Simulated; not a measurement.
System: C₂H₇N, charge 0, singlet. C2H7N (N-methylmethanamine, SMILES CNC).
B3LYP-D3(BJ)/def2-TZVP minimum from the program:
```xyz
10

C     -0.0183    -0.2257     1.2115
N     -0.0165     0.5806     0.0024
C     -0.0428    -0.2163    -1.2126
H      0.7946    -0.9698     1.2537
H      0.0610     0.4203     2.0868
H     -0.9638    -0.7689     1.2836
H      0.7920     1.1896    -0.0034
H      0.7690    -0.9601    -1.2770
H      0.0189     0.4364    -2.0843
H     -0.9897    -0.7590    -1.2698
```

Total energies in hartree. Open shells are spin-unrestricted; no spin-orbit coupling. Cores are frozen in correlated methods. No relativity. Where a partner has so few electrons that a lower coupled-cluster level is exact, that level stands in.

| species | HF/cc-pVTZ | CCSD(T)/cc-pVTZ | HF/cc-pVQZ | CCSD(T)/cc-pVQZ | CCSD(T)/cc-pVDZ | CCSDT(Q)/cc-pVDZ |
|---|---|---|---|---|---|---|
| 1: C2H7N (SMILES CNC) | -134.29244 | -134.92647 | -134.30218 | -134.96886 | -134.77584 | -134.77739 |
| 2: C (triplet) | -37.69157 | -37.78076 | -37.69331 | -37.78654 | -37.76038 | -37.76071 |
| 3: N (quartet) | -54.40069 | -54.51471 | -54.40372 | -54.52482 | -54.47850 | -54.47866 |
| 4: H (doublet) | -0.49981 | -0.49981 | -0.49995 | -0.49995 | -0.49928 | -0.49928 |

Task: Work out the enthalpy of formation at 298 K (by atomisation, with harmonic B3LYP-D3(BJ) thermal terms and the atoms' measured values of the G2/97 table; no spin-orbit terms) in kcal/mol: take Hartree-Fock from cc-pVQZ, extrapolate the CCSD(T) correlation energy as X^-3 (X = 3, 4), and add CCSDT(Q) - CCSD(T) in cc-pVDZ. The further terms named in the bracket sum to +1.38074 hartree. 1 hartree = 627.51 kcal/mol.

Result: 
Species 1: correlation (64·(-0.66668) - 27·(-0.63403))/37 = -0.69051; step -0.00155; E1 = -134.30218 + (-0.69051) + (-0.00155) = -134.99424
Species 2: correlation (64·(-0.09323) - 27·(-0.08919))/37 = -0.09618; step -0.00033; E2 = -37.69331 + (-0.09618) + (-0.00033) = -37.78982
Species 3: correlation (64·(-0.12110) - 27·(-0.11402))/37 = -0.12627; step -0.00016; E3 = -54.40372 + (-0.12627) + (-0.00016) = -54.53015
Species 4: correlation (64·(0.00000) - 27·(0.00000))/37 = 0.00000; step +0.00000; E4 = -0.49995 + (0.00000) + (+0.00000) = -0.49995
+1·E1 -2·E2 -1·E3 -7·E4 +1.38074 = -0.00406 hartree = -2.5 kcal/mol. Measured: -3.8 kcal/mol, -15.9 kJ/mol (Active Thermochemical Tables 1.112 (ions: stationary electron), as tabulated in the package chemicals); atomic spin-orbit terms, which the calculations lack, would raise the computed values. The composite differs from it by +1.3 kcal/mol; core, relativistic and spin-orbit terms are not in it.
